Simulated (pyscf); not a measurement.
7 gas-phase steps of one pattern: 1,1-elimination on the singlet surface, H–Si/Ge/Sn, N–Si/Ge/Sn broken and H–N formed. Single points on ωB97X-D3(BJ)/def2-SVP structures (PySCF, gas phase). Electronic energies in kJ/mol, between the relaxed ends of the descent from the saddle (adducts or complexes of the species named), with the reactant end as zero; ΔE‡ and ΔE at ωB97X-D3(BJ)/def2-TZVP. Rows were drawn at random from the steps of this pattern with a verified saddle, stable references and a bound adduct at one end at least.

```
row                                                                                                step      ΔE    ΔE‡
---  --------------------------------------------------------------------------------------------------  ------  -----
1    H₂N–SnH(F)–F (SMILES [NH2][SnH]([F])[F]) -> F–Sn:–F (SMILES [F][Sn][F]) [singlet] + NH₃ (SMILES N)  -139.1  210.5
2     H₂N–GeH(F)–F (SMILES [NH2][GeH]([F])[F]) → F–Ge:–F (SMILES [F][Ge][F]) [singlet] + NH₃ (SMILES N)   -24.7      ?
3                       H₂N–SnH₃ (SMILES [NH2][SnH3]) → SnH₂ (SMILES [SnH2]) [singlet] + NH₃ (SMILES N)   -21.0  228.2
4          H₂N–GeH₂–Cl (SMILES [NH2][GeH2][Cl]) → Cl–GeH: (SMILES [Cl][GeH]) [singlet] + NH₃ (SMILES N)   +31.9  265.1
5         H₂N–SiH(Cl)–Cl (SMILES N[SiH](Cl)Cl) → Cl–Si:–Cl (SMILES Cl[Si]Cl) [singlet] + NH₃ (SMILES N)  +118.3  318.2
6                 H₂N–SiH(F)–F (SMILES N[SiH](F)F) → F–Si:–F (SMILES F[Si]F) [singlet] + NH₃ (SMILES N)  +146.0  334.3
7                      H₂N–SiH₂–F (SMILES N[SiH2]F) → F–SiH: (SMILES F[SiH]) [singlet] + NH₃ (SMILES N)  +176.6  335.8
```

Question: Fit ΔE‡ = a + b·ΔE to the other rows and predict row 2.

Answer: Over the 6 complete rows the means are +52.1 (ΔE) and 282.0 (ΔE‡); least squares gives b = 0.45 and a = 258.6 kJ/mol, with residuals of 11.9 kJ/mol (root mean square; largest 21.0, row 3). For row 2: 258.6 + 0.45 × (-24.7) = 247.5 kJ/mol. The computed barrier is 258.9 kJ/mol, 11.4 over the line. The line follows these rows closely. Each barrier is that of the saddle found. Elements up to Kr have no core potential and no relativistic terms here. Elements past Kr carry the def2 core potentials, without spin-orbit coupling.
